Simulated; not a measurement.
Job for the program: U-CCSD(T)/cc-pV(T+d)Z on CH6Si (SMILES C[SiH3]), a point of a bond scan (R = 4.315 Å). Files ending in .json are basis or fitting sets from the Basis Set Exchange.

Input:
```yaml
crystal:
  periodic: [false, false, false]
  atoms:
    - {symbol: C, position_ang: [-1.23648686, -0.11630014, 0.01880170]}
    - {symbol: Si, position_ang: [3.05916766, 0.28773587, -0.04651692]}
    - {symbol: H, position_ang: [-1.68363263, 0.59555750, 0.71505463]}
    - {symbol: H, position_ang: [-1.52801724, -1.12125862, 0.32947400]}
    - {symbol: H, position_ang: [-1.65959714, 0.06752666, -0.97045772]}
    - {symbol: H, position_ang: [3.44882865, 1.65515289, -0.46933949]}
    - {symbol: H, position_ang: [3.66067491, -0.68202650, -0.99424784]}
    - {symbol: H, position_ang: [3.62795431, 0.03680576, 1.30031632]}
basis:
  gaussian:
    orbitals: cc-pV_T+d_Z.json
correlation: {method: ccsd_t, electrons: outside_noble_gas}
scf: {omitted_lower_state_checks: [cluster_reference]}
magnetization: {spin_polarized: true, initial_magnetization: 0}
```

Program output:

```
WARN dft: RAYON_NUM_THREADS=2 ignored (pool sized by the plan → 2); use --threads N
Functional definition: HF
these checks for a lower state are left out or cut short: cluster_reference
integrals: 0.59 GiB planned
856 factors; integrals over basis functions are off by at most 1.1e-3 eV
mean field: 0.39 GiB planned
mean field evaluation 1: about -8975.5492 eV, gradient 2.6e1 eV
mean field evaluation 2: about -8975.5473 eV, gradient 2.6e1 eV
mean field evaluation 4: about -8981.7728 eV, gradient 4.0e0 eV
mean field evaluation 8: about -8982.0938 eV, gradient 1.2e-1 eV
mean field evaluation 16: about -8982.0901 eV, gradient 1.0e-4 eV
mean field evaluation 32: about -8985.3622 eV, gradient 7.6e-1 eV
mean field evaluation 64: about -8979.0802 eV, gradient 1.1e0 eV
mean field -8985.37642006 eV, -330.2064929305 hartree, gradient 4.1e-6 eV, S^2 1.001243; 7 other end points of the search recorded, 0 dependent functions left out
6 core orbitals not correlated
reference -8985.37642006 eV, -330.2064929305 hartree; 7, 7 occupied and 140, 140 virtual orbitals, 856 factors
second order -7.48962152 eV of doubles, -0.00000000 eV of singles
coupled cluster: 1.45 GiB planned
cycle   1  -8.39881525 eV  change   -9.1e-1 eV  update   6.8e-2
cycle   2  -8.73792297 eV  change   -3.4e-1 eV  update   2.5e-2
cycle   3  -8.75870702 eV  change   -2.1e-2 eV  update   8.0e-3
cycle   4  -8.75786681 eV  change    8.4e-4 eV  update   3.2e-3
cycle   5  -8.75783843 eV  change    2.8e-5 eV  update   1.6e-3
cycle   6  -8.75794047 eV  change   -1.0e-4 eV  update   9.5e-4
cycle   7  -8.75829462 eV  change   -3.5e-4 eV  update   7.6e-4
cycle   8  -8.75855936 eV  change   -2.6e-4 eV  update   5.6e-4
cycle   9  -8.75847483 eV  change    8.5e-5 eV  update   3.1e-4
cycle  10  -8.75851062 eV  change   -3.6e-5 eV  update   1.2e-4
cycle  11  -8.75851113 eV  change   -5.1e-7 eV  update   4.4e-5
cycle  12  -8.75850293 eV  change    8.2e-6 eV  update   1.7e-5
cycle  13  -8.75849504 eV  change    7.9e-6 eV  update   7.9e-6
coupled cluster: 1.46 GiB planned
perturbative correction -0.23033190 eV, -0.0084645413 hartree
Total energy: -8994.36524701 eV, -330.5368262279 hartree
Checks for a lower state left out: cluster_reference
```

Self-consistency was reached. Its determinant has ⟨S²⟩ = 1.00, a mixture of spin states.

Cost: very roughly 26 core-seconds.
